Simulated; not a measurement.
Intended: C2H6S, triplet, at the geometry of the source list (a higher spin typed on purpose: for a closed-shell molecule this is an excited state), CCSD/STO-3G.

The input:
Input:
```yaml
crystal:
  periodic: [false, false, false]
  atoms:
    - {symbol: C, position_ang: [-0.79640000, 0.53010000, 0.05840000]}
    - {symbol: C, position_ang: [0.09700000, -0.67710000, -0.14880000]}
    - {symbol: S, position_ang: [1.71710000, -0.49070000, 0.67610000]}
    - {symbol: H, position_ang: [-1.76070000, 0.36040000, -0.41580000]}
    - {symbol: H, position_ang: [-0.34760000, 1.42080000, -0.37700000]}
    - {symbol: H, position_ang: [-0.95460000, 0.70670000, 1.11970000]}
    - {symbol: H, position_ang: [-0.33710000, -1.56940000, 0.30160000]}
    - {symbol: H, position_ang: [0.27990000, -0.86670000, -1.20670000]}
    - {symbol: H, position_ang: [2.10240000, 0.58600000, -0.00740000]}
basis:
  gaussian:
    orbitals: STO-3G
magnetization: {spin_polarized: true, initial_magnetization: 4}
correlation: {method: ccsd}
```

It wrote (shortened):

```
Functional definition: HF
318 factors; integrals over basis functions are off by at most 3.8e-5 eV
mean field evaluation 1: about -12809.6736 eV, gradient 1.1e1 eV
mean field evaluation 2: about -12809.9058 eV, gradient 1.1e1 eV
mean field evaluation 4: about -12811.9462 eV, gradient 1.6e0 eV
mean field evaluation 8: about -12812.0161 eV, gradient 5.6e-2 eV
mean field evaluation 16: about -12811.3923 eV, gradient 4.5e0 eV
mean field evaluation 32: about -12810.8296 eV, gradient 8.6e-2 eV
mean field evaluation 64: about -12810.2419 eV, gradient 3.8e0 eV
mean field -12812.01518385 eV, -470.8328737108 hartree, gradient 2.8e-6 eV, S^2 6.007231; 4 other end points of the search recorded, 0 dependent functions left out
determinant -12812.01518385 eV, -470.8328737108 hartree, with singles and doubles -12815.64497110 eV, -470.9662659316 hartree
determinant -12810.82695269 eV, -470.7892070210 hartree, with singles and doubles -12814.47260078 eV, -470.9231821173 hartree
determinant -12808.52415069 eV, -470.7045806084 hartree, with singles and doubles -12812.07472613 eV, -470.8350618490 hartree
7 core orbitals not correlated
reference -12812.01518385 eV, -470.8328737108 hartree; 12, 8 occupied and 6, 10 virtual orbitals, 318 factors
second order -2.61523185 eV of doubles, -0.00000000 eV of singles
cycle   1  -3.62986112 eV  change   -7.4e-5 eV  update   1.4e-3
cycle   2  -3.62994299 eV  change   -8.2e-5 eV  update   1.1e-3
cycle   3  -3.62993220 eV  change    1.1e-5 eV  update   6.9e-4
cycle   4  -3.62999410 eV  change   -6.2e-5 eV  update   4.6e-4
cycle   5  -3.63045598 eV  change   -4.6e-4 eV  update   2.3e-4
cycle   6  -3.63062646 eV  change   -1.7e-4 eV  update   1.3e-4
cycle   7  -3.63046737 eV  change    1.6e-4 eV  update   8.1e-5
cycle   8  -3.63030852 eV  change    1.6e-4 eV  update   3.2e-5
cycle   9  -3.63030169 eV  change    6.8e-6 eV  update   1.3e-5
Total energy: -12815.64548554 eV, -470.9662848371 hartree
```

### Question
Diagnose this run.

### Answer
4 unpaired electrons were typed, another state of the same parity. The run ends without an error, but with the wrong result: -470.96628 Eh against -471.36425 Eh for the correct input (249.7 kcal/mol). Signs: <S^2> 6.01 in place of 2.02. Mend: 2.
```diff
     orbitals: STO-3G
-magnetization: {spin_polarized: true, initial_magnetization: 4}
+magnetization: {spin_polarized: true, initial_magnetization: 2}
 correlation: {method: ccsd}
```
